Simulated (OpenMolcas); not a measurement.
# NClO (nitrosyl chloride): CCSD(T)/6-311G(d,p)

Aim: the energy change on altering one bond length of NClO (nitrosyl chloride) at CCSD(T)/6-311G**, from 2 runs. 

Program for the calculation: OpenMolcas 26.06.

## (1) The structure to begin with

NClO has 3 atoms, charge 0, and is taken as a singlet. As SMILES, `O=NCl`. The coordinates come from a PBE0-D4/def2-TZVP relaxation.

Bond lengths: O1–N2 1.127 Å, N2–Cl3 1.944 Å. Angles: O1–N2–Cl3 113.9°.

## (2) The energy at CCSD(T)/6-311G(d,p)

job.input reads:

```
&gateway
  baslib
  $CurrDir
  coord
  3
  angstrom
  O        1.000080      -0.338330       0.513880
  N        0.052050      -0.599550      -0.035840
  Cl      -1.052130       0.937900      -0.478040
  basis
  6-311Gss
  group
  NoSym

&seward

&scf
  prorbitals
  1 1

&rasscf
  fileorb
  $Project.ScfOrb
  spin
  1
  nactel
  0 0 0
  inactive
  16
  ras2
  0
  outorbitals
  Canonical
  orblisting
  Nothing

&motra
  jobiph
  frozen
  7

&ccsdt
  cct
  triples
  2
  iterations
  50
  extrapolation
  5 4
```

The basis set 6-311G** is read from a file made from the Basis Set Exchange's data (not shown).

Launch:

```bash
export MOLCAS_MEM=1860
pymolcas job.input > job.log
```

The program printed:

```text
--- Start Module: gateway ---
[...]
--- Stop Module: gateway /rc=_RC_ALL_IS_WELL_ ---
[...]
      Basis functions           62
[...]
       Convergence after  14 Iterations
[...]
::    Total SCF energy                               -588.7373520770
[...]
      Total spin, S                                     0.0000000000
[...]
      Number of active orbitals                  0
[...]
      Spin quantum number                      0.0
[...]
      Active orbitals                            0
[...]
      Number of CSFs                             1
[...]
      Number of root(s) required                 1
[...]
      Convergence after  4 iterations
[...]
      Natural orbitals and occupation numbers for root  1
      ************************************************************************************************************************
      *                                                    Final results                                                     *
      ************************************************************************************************************************
[...]
::    RASSCF root number  1 Total energy:   -588.73735208
[...]
      Total electronic charge=   32.000000
      Total            charge=   -0.000000
[...]
      Dipole Moment (debye):
      Origin of the operator (angstrom)=   -0.3089    0.2923   -0.1385
                   X=  1.3146E+00               Y= -1.4702E+00               Z=  5.6520E-01           Total=  2.0516E+00
      Quadrupole Moment (debye*angstrom):
[...]
--- Start Module: motra ---
[...]
      *** WARNING: Default frozen orbitals is overwritten by user input.
      *** Default values:   7
[...]
--- Stop Module: motra /rc=_RC_ALL_IS_WELL_ ---
--- Start Module: ccsdt ---
[...]
      Convergence after                    17  Iterations
      Total energy (diff) :    -589.26383640      -0.00000007
[...]
 METHOD                       : CCSD+T(CCSD)+<T3(1)WT1> = CCSD(T)
[...]
       CCSD     =      -589.2638364020880
[...]
--- Stop Module: ccsdt /rc=_RC_ALL_IS_WELL_ ---
[...]
```

Wall time 12 s (1 thread of Arm Neoverse V1, shared host); peak memory 0.4 GiB.

## (3) The distorted shape, same level

job.inp reads:

```
* ClNO CCSD(T)
&GATEWAY
BasLib = $CurrDir
Coord
3
angstrom
O        0.889688      -0.184621       0.469670
N       -0.058342      -0.445841      -0.080050
Cl      -1.052130       0.937900      -0.478040
Basis = 6-311Gss
Group = NoSym
&SEWARD
&SCF
PrOrbitals = 1 1
&RASSCF
FileOrb = $Project.ScfOrb
Spin = 1
Nactel = 0 0 0
Inactive = 16
Ras2 = 0
OutOrbitals = Canonical
OrbListing = Nothing
&MOTRA
JobIph
Frozen = 7
&CCSDT
CCT
Triples = 2
Iterations = 50
Extrapolation = 5 4
```

The basis set 6-311G** is read from a file made from the Basis Set Exchange's data (not shown).

Launch:

```bash
export MOLCAS_MEM=1860
pymolcas job.inp > job.log
```

The program printed:

```text
--- Start Module: gateway ---
[...]
--- Stop Module: gateway /rc=_RC_ALL_IS_WELL_ ---
[...]
      Basis functions           62
[...]
       Convergence after  13 Iterations
[...]
::    Total SCF energy                               -588.7333218312
[...]
      Total spin, S                                     0.0000000000
[...]
      Number of active orbitals                  0
[...]
      Spin quantum number                      0.0
[...]
      Active orbitals                            0
[...]
      Number of CSFs                             1
[...]
      Number of root(s) required                 1
[...]
      Convergence after  4 iterations
[...]
      Natural orbitals and occupation numbers for root  1
      ************************************************************************************************************************
      *                                                    Final results                                                     *
      ************************************************************************************************************************
[...]
::    RASSCF root number  1 Total energy:   -588.73332183
[...]
      Total electronic charge=   32.000000
      Total            charge=   -0.000000
[...]
      Dipole Moment (debye):
      Origin of the operator (angstrom)=   -0.3598    0.3633   -0.1589
                   X=  2.2600E-01               Y= -3.5626E-01               Z=  8.6038E-02           Total=  4.3059E-01
      Quadrupole Moment (debye*angstrom):
[...]
--- Start Module: motra ---
[...]
      *** WARNING: Default frozen orbitals is overwritten by user input.
      *** Default values:   7
[...]
--- Stop Module: motra /rc=_RC_ALL_IS_WELL_ ---
--- Start Module: ccsdt ---
[...]
      Convergence after                    17  Iterations
      Total energy (diff) :    -589.25278340       0.00000002
[...]
 METHOD                       : CCSD+T(CCSD)+<T3(1)WT1> = CCSD(T)
[...]
       CCSD     =      -589.2527834041655
[...]
--- Stop Module: ccsdt /rc=_RC_ALL_IS_WELL_ ---
[...]
```

It took 11 s on 1 thread of Arm Neoverse V1, shared host; peak memory 0.4 GiB.

## (4) Results

At CCSD(T)/6-311G**, 7 core orbitals frozen:

| quantity | value |
| --- | --- |
| first shape: total energy | -589.28908 Eh |
| first shape: dipole moment (mean-field density) | 2.05 D |
| first shape: HOMO energy (Hartree–Fock orbitals) | -11.78 eV |
| first shape: LUMO energy (Hartree–Fock orbitals) | 1.13 eV |
| first shape: HOMO–LUMO gap (Hartree–Fock orbitals) | 12.91 eV |
| first shape: correlation energy (7 core orbitals frozen) | -551.7 mEh |
| first shape: (T) correction | -25.25 mEh |
| distorted shape: total energy | -589.27506 Eh |
| distorted shape: dipole moment (mean-field density) | 0.43 D |
| distorted shape: HOMO energy (Hartree–Fock orbitals) | -11.95 eV |
| distorted shape: LUMO energy (Hartree–Fock orbitals) | 1.85 eV |
| distorted shape: HOMO–LUMO gap (Hartree–Fock orbitals) | 13.80 eV |
| distorted shape: correlation energy (7 core orbitals frozen) | -541.7 mEh |
| distorted shape: (T) correction | -22.27 mEh |
| energy change with the N2–Cl3 bond shortened from 1.944 to 1.749 Å | 0.382 eV |

In words: With the N2–Cl3 bond shortened from 1.944 to 1.749 Å the energy rises by 0.38 eV (8.8 kcal/mol). The first shape isn't relaxed at this level, so the change isn't measured from a minimum. The triples (first shape) make up 4.6 % of the correlation energy. The triples (distorted shape) make up 4.1 % of the correlation energy.
